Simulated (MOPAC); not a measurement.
# PM6-DH+ run of C4H8 (methylcyclopropane)

Aim: the vertical ionisation energy of C4H8 (methylcyclopropane) at PM6-DH+, from 2 runs. 

The calculation is run with MOPAC 23.2.5.

5 further runs of the same task are left out: 1 that didn't finish, 4 set aside as unsound or not needed.

### 1 The structure to begin with

C4H8 has 12 atoms, charge 0, and is taken as a singlet. SMILES: `CC1CC1`. The shape was relaxed beforehand at PM6-DH+.

Bond lengths: C1–C2 1.506 Å, C2–C3 1.522 Å, C2–C4 1.522 Å, C3–C4 1.516 Å, C1–H5 1.097 Å, C1–H6 1.097 Å, C1–H7 1.097 Å, C2–H8 1.098 Å, C3–H9 1.086 Å, C3–H10 1.087 Å, C4–H11 1.087 Å, C4–H12 1.086 Å. Some angles: C1–C2–C3 120.2°, C1–C2–C4 120.2°, C3–C2–C4 59.7°, C2–C3–C4 60.1°, C2–C4–C3 60.1°, C1–C2–H8 112.5°, C3–C2–H8 117.4°, C4–C2–H8 117.4°, C2–C1–H5 111.0°, C2–C1–H6 111.0°.

### 2 Vibrational wavenumbers at PM6-DH+

input.mop

```
PM6-DH+ THERMO(200,600,200) FORCE AUX(PRECISION=6) T=10M THREADS=1
C4H8 charge 0
CC1CC1
C     -0.938789 1     1.044473 1    -0.447369 1
C     -0.410908 1    -0.133595 1     0.328196 1
C      1.061312 1    -0.202564 1     0.708944 1
C      0.508516 1    -1.143635 1    -0.343865 1
H     -1.842760 1     0.772951 1    -1.007377 1
H     -1.197839 1     1.872743 1     0.224460 1
H     -0.211383 1     1.430050 1    -1.172327 1
H     -1.138870 1    -0.518775 1     1.054620 1
H      1.345615 1    -0.592826 1     1.682205 1
H      1.733354 1     0.597311 1     0.409169 1
H      0.791852 1    -1.005765 1    -1.384062 1
H      0.401039 1    -2.200537 1    -0.116247 1
```

Started as:

```
$ mopac input.mop
```

input.out:

```text
MOPAC v23.2.5
PM6-DH+ CALCULATION RESULTS
[...]
           Empirical Formula: C4 H8  =    12 atoms
      MOLECULAR POINT GROUP   :   Cs
[...]
 DIPOLE           X         Y         Z       TOTAL
 POINT-CHG.    -0.311    -0.216     0.152     0.408
 HYBRID        -0.025     0.112    -0.079     0.140
 SUM           -0.337    -0.104     0.073     0.360
          GRADIENT NORM =   0.04236
[...]
          ZERO POINT ENERGY      62.977 KCAL/MOL
[...]
 FREQUENCY           139.06         C  1 -- H  6         +29.4% (379.5%)      0.0%
[...]
 FREQUENCY           331.66         C  3 -- C  4         +14.7% (154.2%)      0.0%
[...]
 FREQUENCY          2748.87         C  2 -- H  8         +59.8% ( 78.5%)    100.0%
[...]
 FREQUENCY          2786.27         C  4 -- H 12         +17.4% ( 40.9%)     96.3%
[...]
 FREQUENCY          2791.04         C  4 -- H 11         +24.9% ( 49.2%)     95.6%
[...]
 FREQUENCY          2791.14         C  1 -- H  7         +23.8% ( 47.4%)     95.9%
[...]
   TEMP. (K)   PARTITION FUNCTION   H.O.F.    ENTHALPY  HEAT CAPACITY ENTROPY
                                   KCAL/MOL   CAL/MOLE    CAL/K/MOL  CAL/K/MOL
 298.00  VIB.     0.3424D+01                  1211.7978    10.8143     6.5120
         ROT.     0.3769D+05                   888.2803     2.9808    23.9201
         INT.     0.1290D+06                  2100.0781    13.7951    30.4321
         TRA.     0.4063D+27                  1480.4672     4.9680    37.9931
         TOT.                        3.628    3580.5453    18.7631    68.4253
 200.00  VIB.     0.1875D+01                   433.9489     5.3919     3.4186
         ROT.     0.2072D+05                   596.1613     2.9808    22.7314
[...]
           FORCE CONSTANT IN CARTESIAN COORDINATES (Millidynes/A)
    ATOM   CHEMICAL       X               Y               Z
   NUMBER   SYMBOL  FORCE CONSTANT  FORCE CONSTANT  FORCE CONSTANT
      1       C        7.515293        6.344872        6.283532
      2       C        8.947999        7.183340        5.542410
      3       C        6.159733        8.464997        5.390424
      4       C        6.160152        4.533210        9.321792
      5       H        1.191509        3.106593        1.067473
      6       H        1.191809        0.550590        3.623177
      7       H        1.284237        2.571863        1.547528
      8       H        1.330730        2.680607        1.596968
      9       H        3.065418        0.737440        1.657581
     10       H        1.451681        3.439989        0.578815
[...]
 * JOB ENDED NORMALLY *
[...]
```

It took 0.14 s on 1 thread of Arm Neoverse N1, shared host.

### 3 The doublet cation: the energy at PM6-DH+

input.mop: that of step 2 with these lines changed.

```diff
@@ -1,4 +1,4 @@
-PM6-DH+ THERMO(200,600,200) FORCE AUX(PRECISION=6) T=10M THREADS=1
-C4H8 charge 0
-CC1CC1
+PM6-DH+ UHF 1SCF DISP CHARGE=1 DOUBLET AUX(PRECISION=9) THREADS=1
+
+
 C     -0.938789 1     1.044473 1    -0.447369 1
```

Started as:

```
$ mopac input.mop
```

input.out (excerpt; [...] marks lines left out):

```text
MOPAC v23.2.5
PM6-DH+ CALCULATION RESULTS
[...]
           Empirical Formula: C4 H8  =    12 atoms
      MOLECULAR POINT GROUP   :   Cs
[...]
     SCF FIELD WAS ACHIEVED
[...]
                              SUM =        241.98412 KCAL/MOL = FINAL HEAT OF FORMATION
          TOTAL ENERGY            =       -587.98987 EV
          ELECTRONIC ENERGY       =      -2250.58326 EV
          CORE-CORE REPULSION     =       1662.59339 EV
          COSMO AREA              =        107.64 SQUARE ANGSTROMS
          COSMO VOLUME            =         92.67 CUBIC ANGSTROMS
          IONIZATION POTENTIAL    =         17.685263 EV
          ALPHA SOMO LUMO (EV)    =        -17.913 -4.698
          BETA  SOMO LUMO (EV)    =        -17.685 -9.943
          NO. OF ALPHA ELECTRONS  =         12
          NO. OF BETA  ELECTRONS  =         11
          MOLECULAR WEIGHT        =         56.1072         POINT GROUP:  Cs
[...]
                             CARTESIAN COORDINATES
   1    C       -0.938789000     1.044473000    -0.447369000
[...]
              NET ATOMIC CHARGES AND DIPOLE CONTRIBUTIONS
  ATOM NO.   TYPE          CHARGE      No. of ELECS.   s-Pop       p-Pop
    1          C          -0.502828        4.5028     1.09916     3.40367
    2          C           0.103172        3.8968     1.13525     2.76157
    3          C          -0.201443        4.2014     1.12100     3.08044
    4          C          -0.201323        4.2013     1.12103     3.08030
    5          H           0.249177        0.7508     0.75082
    6          H           0.249134        0.7509     0.75087
    7          H           0.207957        0.7920     0.79204
    8          H           0.199328        0.8007     0.80067
    9          H           0.227128        0.7729     0.77287
   10          H           0.221293        0.7787     0.77871
   11          H           0.221305        0.7787     0.77870
   12          H           0.227101        0.7729     0.77290
 DIPOLE           X         Y         Z       TOTAL
 POINT-CHG.    -0.022    -0.253     0.237     0.348
 HYBRID        -0.207     0.102     0.017     0.232
 SUM           -0.229    -0.151     0.254     0.374
[...]
                    (S**2)  =    0.752377
[...]
 * JOB ENDED NORMALLY *
[...]
```

Run time: 0.04 s. Hardware: 1 thread of Arm Neoverse N1, shared host.

### 4 Outcome

Level: PM6-DH+.

| quantity | value |
| --- | --- |
| run 2, PM6-DH+: heat of formation | 3.6 kcal/mol |
| run 2, PM6-DH+: lowest harmonic wavenumber | 139 cm⁻¹ |
| run 2, PM6-DH+: highest harmonic wavenumber | 2791 cm⁻¹ |
| run 2, PM6-DH+: zero-point energy | 263.5 kJ/mol |
| doublet cation: total energy | -21.60823 Eh |
| doublet cation: HOMO energy (over α and β) | -17.68 eV |
| doublet cation: LUMO energy (over α and β) | -9.94 eV |
| doublet cation: dispersion energy | -1.50 kJ/mol |
| doublet cation: heat of formation | 242.0 kcal/mol |
| doublet cation: ⟨S²⟩ | 0.752 |
| vertical ionisation energy (to the doublet cation) | 10.336 eV |

**Reading.** The vertical ionisation energy comes to 10.34 eV (997 kJ/mol). All 30 modes (run 2, PM6-DH+) are real, so the shape is a minimum at this level.
